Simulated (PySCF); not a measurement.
**doublet BClO+ at 6 levels**

Aim: a comparison of 6 runs (U-wB97X/def2-TZVPP, UB2PLYP/def2-TZVPP, UB3LYP/def2-TZVPP, UBLYP/def2-TZVPP, UM06-2X/def2-TZVPP, UPBE0/def2-TZVPP) of doublet BClO+. 

The results are computed with PySCF 2.14.0.

1 further run of the same task is left out (set aside as unsound or not needed). Runs told in other sessions of the task aren't counted.

### Step 1. The system as given

BClO+ has 3 atoms, charge +1, and is taken as a doublet. As SMILES of the parent species, `O=BCl`. The coordinates come from a GFN2-xTB relaxation. That shape belongs to the parent species and isn't relaxed for this state.

Bond lengths: O1–B2 1.193 Å, B2–Cl3 1.639 Å. Angles: O1–B2–Cl3 179.9°.

### Step 2. A single-point energy at U-wB97X/def2-TZVPP (run 1)

Contents of run.py:

```python
from pyscf import gto, dft

mol = gto.Mole()
mol.atom = '''
O        1.019560       0.606200       0.626990
B        0.113080       0.066620       0.069470
Cl      -1.132640      -0.672810      -0.696460
'''
mol.max_memory = 1860
mol.verbose = 4
mol.spin = 1
mol.charge = 1
mol.basis = 'def2-tzvpp'
mol.build()

calc0 = dft.UKS(mol, xc='wb97x')
calc0.conv_tol = 1e-10
calc0.grids.level = 5
calc0.kernel()
if not calc0.converged:
    calc0 = calc0.newton().run(calc0.mo_coeff, calc0.mo_occ)

e_tot = calc0.e_tot
print(f'total energy: {e_tot:.8f} hartree')
```

On the command line:

```console
$ OMP_NUM_THREADS=1 python run.py
```

What it wrote:

```text
PySCF version 2.14.0

[INPUT] num. atoms = 3
[INPUT] num. electrons = 29
[INPUT] charge = 1
[INPUT] spin (= nelec alpha-beta = 2S) = 1
[INPUT] symmetry False subgroup None
[INPUT] Mole.unit = angstrom
[INPUT] Symbol           X                Y                Z      unit          X                Y                Z       unit  Magmom
[INPUT]  1 O      1.019560000000   0.606200000000   0.626990000000 AA    1.926689167562   1.145551976711   1.184839382841 Bohr   0.0
[INPUT]  2 B      0.113080000000   0.066620000000   0.069470000000 AA    0.213690230166   0.125893554419   0.131279273874 Bohr   0.0
[INPUT]  3 Cl    -1.132640000000  -0.672810000000  -0.696460000000 AA   -2.140379397727  -1.271426633869  -1.316118656715 Bohr   0.0

nuclear repulsion = 70.6031021765182
number of shells = 36
number of NR pGTOs = 155
number of NR cGTOs = 104
basis = def2-tzvpp
ecp = {}

[... 32 lines left out ...]
WARN: beta  nocc = 14  HOMO -0.459972760297765 >= LUMO -0.45997246478102
[... 1 line left out ...]
WARN: HOMO -0.459972464781018 >= LUMO -0.45997246478102
[... 66 lines left out ...]
converged SCF energy = -559.909415273491  <S^2> = 0.76955876  2S+1 = 2.0194641
total energy: -559.90941527 hartree
```

Run time: 33 s. Hardware: 1 thread of Arm Neoverse V2, shared host; peak memory 0.53 GiB.

### Step 3. The energy at UB2PLYP/def2-TZVPP (run 2)

Contents of input.py:

```python
from pyscf import gto, dft, mp

mol = gto.M(
    atom='''
O      1.019560     0.606200     0.626990
B      0.113080     0.066620     0.069470
Cl    -1.132640    -0.672810    -0.696460
''',
    verbose=4,
    charge=1,
    spin=1,
    basis='def2-tzvpp',
    max_memory=1860,
)

ks = dft.UKS(mol, xc='0.53*HF + 0.47*B88, 0.73*LYP')
ks.grids.level = 5
ks.conv_tol = 1e-10
ks.kernel()
if not ks.converged:
    ks = ks.newton().run(ks.mo_coeff, ks.mo_occ)

pt = mp.MP2(ks, frozen=7).run()
e_final = ks.e_tot + 0.27 * pt.e_corr
print('PT2 part  %.8f' % (0.27 * pt.e_corr))
print('E = %.10f Eh' % e_final)
```

On the command line:

```console
$ OMP_NUM_THREADS=1 python input.py
```

What it wrote:

```text
PySCF version 2.14.0

[INPUT] num. atoms = 3
[INPUT] num. electrons = 29
[INPUT] charge = 1
[INPUT] spin (= nelec alpha-beta = 2S) = 1
[INPUT] symmetry False subgroup None
[INPUT] Mole.unit = angstrom
[INPUT] Symbol           X                Y                Z      unit          X                Y                Z       unit  Magmom
[INPUT]  1 O      1.019560000000   0.606200000000   0.626990000000 AA    1.926689167562   1.145551976711   1.184839382841 Bohr   0.0
[INPUT]  2 B      0.113080000000   0.066620000000   0.069470000000 AA    0.213690230166   0.125893554419   0.131279273874 Bohr   0.0
[INPUT]  3 Cl    -1.132640000000  -0.672810000000  -0.696460000000 AA   -2.140379397727  -1.271426633869  -1.316118656715 Bohr   0.0

nuclear repulsion = 70.6031021765182
number of shells = 36
number of NR pGTOs = 155
number of NR cGTOs = 104
basis = def2-tzvpp
ecp = {}

[... 35 lines left out ...]
WARN: beta  nocc = 14  HOMO -0.427934113921414 >= LUMO -0.427934085584678
[... 66 lines left out ...]
converged SCF energy = -559.597500588134  <S^2> = 0.7708362  2S+1 = 2.0207288
[... 1 line left out ...]
******** <class 'pyscf.mp.ump2.UMP2'> ********
nocc = (np.int64(8), np.int64(7)), nmo = (97, 97)
frozen orbitals 7
E(UMP2) = -560.139131798864  E_corr = -0.541631210729469
E(SCS-UMP2) = -560.12660208048  E_corr = -0.529101492345725
E_corr(same-spin) = -0.139449185226506
E_corr(oppo-spin) = -0.402182025502963
PT2 part  -0.14624043
E = -559.7437410150 Eh
```

It took 26 s on 1 thread of Arm Neoverse V2, shared host; peak memory 0.53 GiB.

Runs 3 to 5 aren't shown in full; the table further down has their settings and results.

### Step 4. A single-point energy at UPBE0/def2-TZVPP (run 6)

Contents of job.py:

```python
from pyscf import gto, dft

mol = gto.M(
    atom='O 1.019560 0.606200 0.626990; B 0.113080 0.066620 0.069470; Cl -1.132640 -0.672810 -0.696460',
    spin=1,
    verbose=3,
    charge=1,
    max_memory=1860,
    basis='def2-tzvpp',
)

ks = dft.UKS(mol)
ks.xc = 'pbe0'
ks.conv_tol = 1e-10
ks.grids.level = 5
ks.kernel()
if not ks.converged:
    ks = ks.newton().run(ks.mo_coeff, ks.mo_occ)

e_final = ks.e_tot
print('Final energy', e_final)
```

On the command line:

```console
$ OMP_NUM_THREADS=1 python job.py
```

What it wrote:

```text
WARN: HOMO -0.403399064550667 >= LUMO -0.403399064550668

converged SCF energy = -559.678662224673  <S^2> = 0.76813653  2S+1 = 2.018055
Final energy -559.6786622246728
```

Run time: 22 s. Hardware: 1 thread of Arm Neoverse V2, shared host; peak memory 0.53 GiB.

### Step 5. The series

```csv
run,level,frozen core orbitals,energy (Eh),HOMO energy (eV),LUMO energy (eV),⟨S²⟩,wall time
1,U-wB97X/def2-TZVPP,–,-559.909415,-20.47,-12.99,0.770,33 s
2,UB2PLYP/def2-TZVPP,7,-559.743741,-19.23,-13.17,0.771,26 s
3,UB3LYP/def2-TZVPP,–,-559.964788,-17.82,-15.45,0.765,21 s
4,UBLYP/def2-TZVPP,–,-559.944048,-16.40,-16.13,0.757,19 s
5,UM06-2X/def2-TZVPP,–,-559.886202,-19.43,-14.03,0.771,89 s
6,UPBE0/def2-TZVPP,–,-559.678662,-18.10,-15.12,0.768,22 s
```

### Step 6. Summary of results

| quantity | value |
| --- | --- |
| run 6: total energy | -559.67866 Eh |
| run 6: HOMO energy (highest over α and β) | -18.10 eV |
| run 6: LUMO energy (lowest over α and β) | -15.12 eV |
| run 6: ⟨S²⟩ | 0.768 |

**Reading.** Totals of different functionals can't be ranked against each other. All runs together took 3.5 min, the longest 89 s.
